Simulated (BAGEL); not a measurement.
# CF2 (SMILES F[C]F): B3LYP/def2-TZVPP (density fitting with cc-pvqz-jkfit)

What is the energy change on altering one bond length of CF2 at B3LYP/def2-TZVPP (density fitting with cc-pvqz-jkfit)? 

The calculation is run with BAGEL 1.2.2.

1 further run of the same task is left out (set aside as unsound or not needed).

### Step 1. The structure to begin with

CF2 has 3 atoms, charge 0, and is taken as a singlet. SMILES: `F[C]F`. Geometry: relaxed at PBE0-D4/def2-TZVP.

Bond lengths: F1–C2 1.296 Å, C2–F3 1.296 Å. Angles: F1–C2–F3 104.7°.

### Step 2. The energy at B3LYP/def2-TZVPP (density fitting with cc-pvqz-jkfit)

Input file calc.json:

```json
{ "bagel" : [

{
  "title" : "molecule",
  "basis" : "tzvpp",
  "df_basis" : "cc-pvqz-jkfit",
  "angstrom" : "true",
  "geometry" : [
    { "atom" : "F", "xyz" : [       0.316310,       0.971410,       0.281600 ] },
    { "atom" : "C", "xyz" : [       0.382340,      -0.318520,       0.175150 ] },
    { "atom" : "F", "xyz" : [      -0.698640,      -0.652890,      -0.456750 ] }
  ]
},

{
  "title" : "ks",
  "xc_func" : "b3lyp"
},

{
  "title" : "print",
  "file" : "orbitals.molden",
  "orbitals" : "true"
}

]}
```

Run with:

```sh
$ BAGEL_NUM_THREADS=1 BAGEL calc.json > calc.out
```

The log of the run:

```text
* using 1 threads per process

  ===============================================================
  ===============================================================

  *** Geometry ***

  { "atom" : "F", "xyz" : [      0.597739,      1.835699,      0.532147 ] },
  { "atom" : "C", "xyz" : [      0.722518,     -0.601916,      0.330986 ] },
  { "atom" : "F", "xyz" : [     -1.320238,     -1.233783,     -0.863132 ] },

  Number of auxiliary basis functions:      318

  Since a DF basis is specified, we compute 2- and 3-index integrals:
    o Being stored without compression. Storage requirement is 0.022 GB

  Number of basis functions:       93
  Number of electrons      :       24

    * METHOD: MOLECULE                             0.16

  *** Kohn-Sham DFT ***

    * Removing 3760 points whose weight is below 1.00e-10
    * Grid points: 40958

  === Nuclear Repulsion ===
    64.9794249214

       - DIIS with orbital gradients will be used.

  === KS iteration (b3lyp / tzvpp) ===
      0       -211.10729740          0.21477386           0.19
      1       -205.07624749          0.22601784           0.14
      2       -221.08830078          0.18060574           0.12
      3       -237.56356199          0.02070809           0.15
      4       -237.80023916          0.00385296           0.24
      5       -237.80501854          0.00205565           0.13
      6       -237.80628721          0.00127488           0.16
      7       -237.80667808          0.00023870           0.16
      8       -237.80669182          0.00008260           0.16
      9       -237.80669241          0.00005992           0.16
     10       -237.80669334          0.00000878           0.21
     11       -237.80669336          0.00000084           0.15
     12       -237.80669336          0.00000056           0.14
     13       -237.80669336          0.00000008           0.15
     14       -237.80669336          0.00000001           0.14
    * SCF iteration converged.

    * Permanent dipole moment:
           (    0.190115,    -0.158390,     0.087092) a.u.

    * METHOD: KS                                   2.69

    * METHOD: PRINT                                0.02

  ===============================================================
```

Wall time 4.8 s (1 thread of Intel Xeon 6975P-C (Granite Rapids), shared host); peak memory 0.2 GiB.

### Step 3. The distorted shape, same level

Input file calc.json:

```json
{ "bagel": [

{
  "title": "molecule",
  "basis": "tzvpp",
  "df_basis": "cc-pvqz-jkfit",
  "angstrom": true,
  "geometry": [
    { "atom": "F", "xyz": [    0.856799,    1.138595,    0.597549 ] },
    { "atom": "C", "xyz": [    0.922829,   -0.151335,    0.491099 ] },
    { "atom": "F", "xyz": [   -0.698640,   -0.652890,   -0.456750 ] }
  ]
},
{
  "title": "ks",
  "xc_func": "b3lyp"
},
{
  "title": "print",
  "file": "orbitals.molden",
  "orbitals": true
}

]}
```

Run with:

```sh
$ BAGEL_NUM_THREADS=1 BAGEL calc.json > calc.out
```

The log of the run:

```text
* using 1 threads per process

  ===============================================================
  ===============================================================

  *** Geometry ***

  { "atom" : "F", "xyz" : [      1.619115,      2.151633,      1.129204 ] },
  { "atom" : "C", "xyz" : [      1.743894,     -0.285982,      0.928043 ] },
  { "atom" : "F", "xyz" : [     -1.320238,     -1.233783,     -0.863132 ] },

  Number of auxiliary basis functions:      318

  Since a DF basis is specified, we compute 2- and 3-index integrals:
    o Being stored without compression. Storage requirement is 0.022 GB

  Number of basis functions:       93
  Number of electrons      :       24

    * METHOD: MOLECULE                             0.13

  *** Kohn-Sham DFT ***

    * Removing 3100 points whose weight is below 1.00e-10
    * Grid points: 41618

  === Nuclear Repulsion ===
    53.2583606074

       - DIIS with orbital gradients will be used.

  === KS iteration (b3lyp / tzvpp) ===
      0       -210.62208459          0.20301726           0.20
      1       -202.66549333          0.20196595           0.18
      2       -219.48231036          0.16556817           0.16
      3       -236.78258476          0.03823665           0.25
      4       -237.59148875          0.02189812           0.12
      5       -236.95043490          0.05240708           0.12
      6       -237.61038371          0.01897658           0.12
      7       -237.65809932          0.01362704           0.12
      8       -237.71491590          0.00408946           0.11
      9       -237.71833383          0.00164381           0.17
     10       -237.71917826          0.00057511           0.23
     11       -237.71927186          0.00007404           0.22
     12       -237.71927338          0.00002153           0.16
     13       -237.71927359          0.00000413           0.18
     14       -237.71927361          0.00000192           0.19
     15       -237.71927361          0.00000062           0.15
     16       -237.71927361          0.00000041           0.12
     17       -237.71927361          0.00000017           0.12
     18       -237.71927361          0.00000005           0.12
     19       -237.71927361          0.00000002           0.10
     20       -237.71927361          0.00000002           0.14
     21       -237.71927361          0.00000000           0.10
    * SCF iteration converged.

    * Permanent dipole moment:
           (   -0.995075,    -0.717076,    -0.626987) a.u.

    * METHOD: KS                                   3.65

    * METHOD: PRINT                                0.01

  ===============================================================
```

Wall time 5.7 s (1 thread of Intel Xeon 6975P-C (Granite Rapids), shared host); peak memory 0.21 GiB.

### Step 4. What came out

Level: B3LYP/def2-TZVPP (density fitting with cc-pvqz-jkfit).

| quantity | value |
| --- | --- |
| first shape: total energy | -237.80669 Eh |
| first shape: dipole moment | 0.67 D |
| first shape: HOMO energy | -8.58 eV |
| first shape: LUMO energy | -2.59 eV |
| first shape: HOMO–LUMO gap | 6.00 eV |
| distorted shape: total energy | -237.71927 Eh |
| distorted shape: dipole moment | 3.50 D |
| distorted shape: HOMO energy | -9.53 eV |
| distorted shape: LUMO energy | -4.82 eV |
| distorted shape: HOMO–LUMO gap | 4.70 eV |
| energy change with the C2–F3 bond stretched from 1.296 to 1.944 Å | 2.379 eV |

**Reading.** With the C2–F3 bond stretched from 1.296 to 1.944 Å the energy rises by 2.38 eV (230 kJ/mol). The first shape isn't relaxed at this level, so the change isn't measured from a minimum.
